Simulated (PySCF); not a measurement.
Gas-phase reaction: 2 H2CSiH2 + 2 CH3CO (acetyl) + C4H6 (cyclic) → 2 (CH3)3SiOH + 4 C

Computed with PySCF (xtb for GFN2) and rigid-rotor harmonic-oscillator thermochemistry at 1 bar. † marks an energy on the PBE0/def2-TZVP geometry and frequencies; other levels use their own. MP2 freezes the core. 6-31G* has spherical d functions here. Open shells (unrestricted): CH3CO (acetyl) (multiplicity 2), C (multiplicity 3); the rest are closed-shell singlets. GFN2 has no spin-polarisation term. Spin-orbit splitting is ignored; it lowers the true energy and changes the entropy of C. B3LYP is the form with VWN-RPA correlation. H2CSiH2: computed as isolated molecules; such fragments, hydroxides, amides, oligomers or adducts are transient or little studied in the gas. MP2 isn't extrapolated to the basis-set limit.

```tsv
level	ΔH°(298 K), kJ
B3LYP/6-31G*	1494
B3LYP/def2-TZVP†	1443
GFN2-xTB	?
M06-2X/def2-TZVP†	?
MP2/def2-SVP†	?
PBE/def2-SVP	1719
LDA/def2-TZVP†	1816
```

Problem. Fill in the missing entries.

Solution. 
- GFN2-xTB, ΔH°(298 K), kJ: 2437
- M06-2X/def2-TZVP†, ΔH°(298 K), kJ: 1361
- MP2/def2-SVP†, ΔH°(298 K), kJ: 1456
